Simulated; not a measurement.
One change: `CC#CCF` becomes `CC#CCC`.

PBE0-D4/def2-TZVP geometries, multiplicity 1.

| property | `CC#CCF` |
| --- | --- |
| LUMO energy (PBE/def2-TZVPP) / eV | -0.59 |
| HOMO energy (PBE0/def2-TZVPP) / eV | -7.56 |
| HOMO–LUMO gap (ωB97M-V/def2-TZVPP) / eV | 12.27 |
| size of the dipole moment (B3LYP/def2-TZVPP) / D | 2.26 |
| HOMO–LUMO gap (PBE/def2-TZVPP) / eV | 5.73 |
| LUMO energy (B3LYP/def2-TZVPP) / eV | 0.19 |

Question: What does the change do to each property? (Best estimate.)

Answer: The calculation gave: 
| property | `CC#CCC` | shift |
| --- | --- | --- |
| LUMO energy (PBE/def2-TZVPP) / eV | 0.29 | 0.88 |
| HOMO energy (PBE0/def2-TZVPP) / eV | -7.08 | 0.48 |
| HOMO–LUMO gap (ωB97M-V/def2-TZVPP) / eV | 11.94 | -0.33 |
| size of the dipole moment (B3LYP/def2-TZVPP) / D | 0.07 | -2.19 |
| HOMO–LUMO gap (PBE/def2-TZVPP) / eV | 6.17 | 0.44 |
| LUMO energy (B3LYP/def2-TZVPP) / eV | 0.82 | 0.63 |

With PBE0 the HOMO rises by 0.48 eV and the LUMO rises by 0.69 eV, so the gap widens by about 0.21 eV. PBE moves the HOMO by 0.44 eV and ωB97M-V by 0.47 eV. The zero-point energy changes by 93.6 kJ/mol with +9 modes. Dipoles are sizes alone; their direction can turn.

B3LYP here is the variant with VWN-RPA as its local correlation; programs differ in this.

Positive LUMOs are unbound, so they and the gaps depend on the basis.

Wall times of runs on species here (10 to 13 atoms): PBE0-D4/def2-TZVPP single point (2 runs), 2 to 2.1 s each; B97M-V/def2-TZVPP single point (2 runs), 5.5 to 6 s each; PBE0-D4/def2-TZVP relaxation (2 runs), 17 to 24 s each; PBE0-D4/def2-TZVP vibrational analysis (2 runs), 2.7 to 4.5 min each. They ran on 2 to 4 threads of Intel Xeon Platinum 8488C (where recorded). Some hosts were shared with other jobs. The program was a development build.
